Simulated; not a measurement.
# SiH2 (triplet): trial inputs and their diagnosis at distance Si1–H2 = 1.365 Å

2 inputs are run for SiH2 (triplet) as typed; the log has to tell whether the result can be used and what must change.

Method: the settings change from run to run; program: unnamed code, Gaussian basis.

17 further runs of the same task are left out: 14 that didn't finish, 3 set aside as unsound or not needed.

## (1) The geometry

The geometry derives from a PBE0/def2-TZVP stationary point (not a proven minimum). One bond is set to the value named and the two fragments are kept rigid.

3 atoms, charge 0, spin multiplicity 3.

Atoms are counted from 1 here; the program's logs count them from 0.

Bond lengths: Si1–H2 1.365 Å, Si1–H3 1.486 Å. Angles: H2–Si1–H3 118.7°.

## (2) Try 1

in.yaml

```yaml
crystal:
  periodic: [false, false, false]
  atoms:
    - {symbol: Si, position_ang: [0.000000, -0.048674, -0.003486]}
    - {symbol: H, position_ang: [0.000000, 0.647273, -1.177745]}
    - {symbol: H, position_ang: [0.000000, 0.708978, 1.274888]}
basis:
  gaussian: {orbitals: cc-pVDZ}
magnetization: {spin_polarized: false, initial_magnetization: 3}
correlation: {method: fic_mrcisd_q, electrons: all, active_space: {window: {electrons: 4, orbitals: 4}}}
```

Launch:

```console
$ dft run in.yaml --threads 1 --pin off --events-out ev --progress --plain --max-ram 2393MiB
```

The program printed:

```text
Error: a molecule whose nuclei and cores have a total charge of 16 cannot have a net charge of 0 together with 3 unpaired electrons
```

It took 0.03 s on 1 thread of Arm Neoverse V2, shared host.

**Diagnosis.** The run was refused. The number of unpaired electrons doesn't fit the electron count. Fix: make charge and initial_magnetization agree.

## (3) Try 2

in.yaml

```yaml
crystal:
  periodic: [false, false, false]
  atoms:
    - {symbol: Si, position_ang: [0.000000, -0.048674, -0.003486]}
    - {symbol: H, position_ang: [0.000000, 0.647273, -1.177745]}
    - {symbol: H, position_ang: [0.000000, 0.708978, 1.274888]}
basis:
  gaussian: {orbitals: cc-pVDZ}
magnetization: {spin_polarized: true, initial_magnetization: 2}
hamiltonian: {xc: hf}
frozen_core: true
output: {forces: true, orbitals: {seedname: orbitals}}
```

Launched as before.

The program printed:

```text
Error: YAML parse error: error: line 11 column 1: unknown field `frozen_core`, expected one of crystal, accuracy, basis, kpoints, hamiltonian, magnetization, projection, total_charge, correlation, batch, efield, external_charges, scf, relax, neb, saddle, md, ramp, phonons, dielectric, real_time, elastic, magnetic_configurations, gw, evaluate, workflow, output, checkpoint, execution
  --> <input>:11:1
   |
 9 | magnetization: {spin_polarized: true, initial_magnetization: 2}
10 | hamiltonian: {xc: hf}
11 | frozen_core: true
   | ^ unknown field `frozen_core`, expected one of crystal, accuracy, basis, kpoints, hamiltonian, magnetization, projection, total_charge, correlation, batch, efield, external_charges, scf, relax, neb, saddle, md, ramp, phonons, dielectric, real_time, elastic, magnetic_configurations, gw, evaluate, workflow, output, checkpoint, execution
12 | output: {forces: true, orbitals: {seedname: orbitals}}
   |
```

It took 0.03 s on 1 thread of Arm Neoverse V2, shared host.

What is wrong: The run was refused. The input holds a key that the program doesn't read here. To mend it, remove it or spell it as the reference does.

## (4) Summary

```
try                  level    ended                                                            cause    time
  1  MRCISD+Q(4,4)/cc-pVDZ  refused  the number of unpaired electrons doesn't fit the electron count  0.03 s
  2             HF/cc-pVDZ  refused         the input holds a key that the program doesn't read here  0.03 s
```

2 refused.
